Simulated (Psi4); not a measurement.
# H2O3 (trioxidane): B3LYP/3ZaPa-NR (density fitting, sweep point 2)

Aim: the vertical electron affinity of H2O3 (trioxidane) at B3LYP/3ZaPa-NR (density fitting, sweep point 2), from 2 runs. 

The results are computed with Psi4 1.11.

### Step 1. Starting point

The species is H2O3 (5 atoms), meant as a singlet with charge 0. As SMILES, `OOO`. The coordinates come from a PBE0-D4/def2-TZVP relaxation. This is a higher conformer, about 11 kJ/mol above the lowest found by a separate search.

Bond lengths: O1–O2 1.403 Å, O2–O3 1.403 Å, O1–H4 0.968 Å, O3–H5 0.968 Å. Angles: O1–O2–O3 108.0°, O2–O1–H4 102.8°, O2–O3–H5 102.8°.

### Step 2. A single-point energy at B3LYP/3ZaPa-NR (density fitting, sweep point 2)

File job.dat:

```
memory 1600 mb

molecule molecule1 {
  0 1
  O     -1.82985960    -1.32275160    -0.27614568
  O     -0.25256190    -0.08235426     1.45554265
  O      2.21681882    -0.12632819     0.49336970
  H     -2.47631601     0.05329028    -1.29482144
  H      2.34189979     1.47814377    -0.37792633
  units bohr
  symmetry c1
}

set {
  basis                3ZaPa-NR
  puream               true
  scf_type             df
  dft_radial_points    99
  dft_spherical_points 590
}

energy('b3lyp')
```

The run is started by

```sh
$ psi4 -i job.dat -o job.out -n 1
```

job.out, cut to the lines that bear on the results:

```text
[...]
  Running in c1 symmetry.
[...]
  Nuclear repulsion =   79.855181649883264
[...]
  Multiplicity = 1
[...]
  Nalpha       = 13
  Nbeta        = 13
[...]
    Number of basis functions: 153
[...]
   @DF-RKS iter   1:  -226.65380027985282   -3.86967e-01   4.35177e-03 ADIIS/DIIS
[...]
   @DF-RKS iter   8:  -226.80182234823326   -1.09492e-08   2.03191e-07 DIIS
[...]
    Orbital Energies [Eh]
    ---------------------
    Doubly Occupied:
       1A    -19.261731     2A    -19.209381     3A    -19.209361
       4A     -1.210665     5A     -1.051278     6A     -0.851737
       7A     -0.586968     8A     -0.554714     9A     -0.491502
      10A     -0.449088    11A     -0.343240    12A     -0.335549
      13A     -0.310648
[...]
  @DF-RKS Final Energy:  -226.80182234823326
   => Energetics <=
    Nuclear Repulsion Energy =             79.8551816498832636
    One-Electron Energy =                -470.2609393988979036
    Two-Electron Energy =                 184.9420887217827953
    DFT Exchange-Correlation Energy =     -21.3381533210014105
    Empirical Dispersion Energy =           0.0000000000000000
    VV10 Nonlocal Energy =                  0.0000000000000000
    Total Energy =                       -226.8018223482332587
[...]
 Multipole Moments:
 ------------------------------------------------------------------------------------
     Multipole            Electronic (a.u.)      Nuclear  (a.u.)        Total (a.u.)
 ------------------------------------------------------------------------------------
 L = 1.  Multiply by 2.5417464519 to convert [e a0] to [Debye]
 Dipole X            :         -0.0468477           -0.1066163           -0.1534641
 Dipole Y            :         -0.2349502            1.2147721            0.9798218
 Dipole Z            :          0.6108640           -1.3268717           -0.7160076
 Magnitude           :                                                    1.2232207
[...]
```

It took 21 s on 1 thread of Intel Xeon at 2.70GHz, shared host; peak memory 0.9 GiB.

### Step 3. The doublet anion at the same level

File input.in:

```
memory 1.6 GB

molecule {
  -1 2
  O     -1.82985960    -1.32275160    -0.27614568
  O     -0.25256190    -0.08235426     1.45554265
  O      2.21681882    -0.12632819     0.49336970
  H     -2.47631601     0.05329028    -1.29482144
  H      2.34189979     1.47814377    -0.37792633
  units bohr
  symmetry c1
}

set {
  basis                3ZaPa-NR
  reference            uks
  puream               true
  scf_type             df
  dft_radial_points    99
  dft_spherical_points 590
  maxiter              100
}

energy("b3lyp")
print_variables()
```

The run is started by

```sh
$ psi4 -n 1 input.in input.out
```

input.out, cut to the lines that bear on the results:

```text
[...]
  Running in c1 symmetry.
[...]
  Nuclear repulsion =   79.855181649883264
[...]
  Multiplicity = 2
[...]
  Nalpha       = 14
  Nbeta        = 13
[...]
    Number of basis functions: 153
[...]
   @DF-UKS iter   1:  -226.34490567120332   -7.80725e-02   6.21695e-03 ADIIS/DIIS
[...]
   @DF-UKS iter  12:  -226.79170687100140   -1.18038e-07   7.79264e-07 DIIS
[...]
   @S^2 Observed:                7.501125781E-01
[...]
    Orbital Energies [Eh]
    ---------------------
    Alpha Occupied:
       1A    -19.099134     2A    -19.044411     3A    -19.044404
       4A     -1.047865     5A     -0.887530     6A     -0.688904
       7A     -0.423545     8A     -0.393130     9A     -0.332652
      10A     -0.288737    11A     -0.182584    12A     -0.174416
      13A     -0.149778    14A      0.056670
    Alpha Virtual:
      15A      0.093323    16A      0.142865    17A      0.177019
      18A      0.188708    19A      0.202511    20A      0.208635
      21A      0.217227    22A      0.245261    23A      0.250933
      24A      0.258501    25A      0.262519    26A      0.274122
[...]
  @DF-UKS Final Energy:  -226.79170687100140
   => Energetics <=
    Nuclear Repulsion Energy =             79.8551816498832636
    One-Electron Energy =                -474.4698970131191800
    Two-Electron Energy =                 189.2492002922156189
    DFT Exchange-Correlation Energy =     -21.4261917999810834
    Empirical Dispersion Energy =           0.0000000000000000
    VV10 Nonlocal Energy =                  0.0000000000000000
    Total Energy =                       -226.7917068710013950
[...]
 Multipole Moments:
 ------------------------------------------------------------------------------------
     Multipole            Electronic (a.u.)      Nuclear  (a.u.)        Total (a.u.)
 ------------------------------------------------------------------------------------
 L = 1.  Multiply by 2.5417464519 to convert [e a0] to [Debye]
 Dipole X            :          0.1762986           -0.1066163            0.0696823
 Dipole Y            :         -2.3572396            1.2147721           -1.1424676
 Dipole Z            :          2.7339820           -1.3268717            1.4071103
 Magnitude           :                                                    1.8138487
[...]
```

It took 47 s on 1 thread of Intel Xeon at 2.70GHz, shared host; peak memory 0.9 GiB.

### Step 4. Summary of results

Level: B3LYP/3ZaPa-NR (density fitting, sweep point 2).

```
                                         quantity          value
                       singlet H2O3: total energy  -226.80182 Eh
                      singlet H2O3: dipole moment         3.11 D
                        singlet H2O3: HOMO energy       -8.45 eV
                        singlet H2O3: LUMO energy       -0.90 eV
                      singlet H2O3: HOMO–LUMO gap        7.56 eV
                      doublet anion: total energy  -226.79171 Eh
doublet anion: HOMO energy (highest over α and β)        1.54 eV
 doublet anion: LUMO energy (lowest over α and β)        2.54 eV
                              doublet anion: ⟨S²⟩          0.750
vertical electron affinity (to the doublet anion)      -0.275 eV
```

**Reading.** The anion lies 0.28 eV (6.3 kcal/mol) above the neutral: the electron isn't bound at this level, and such a value depends on the basis. Without diffuse functions anions come out too high. The HOMO (doublet anion) lies at positive energy, 1.54 eV; only total energies tell whether the electron is bound.
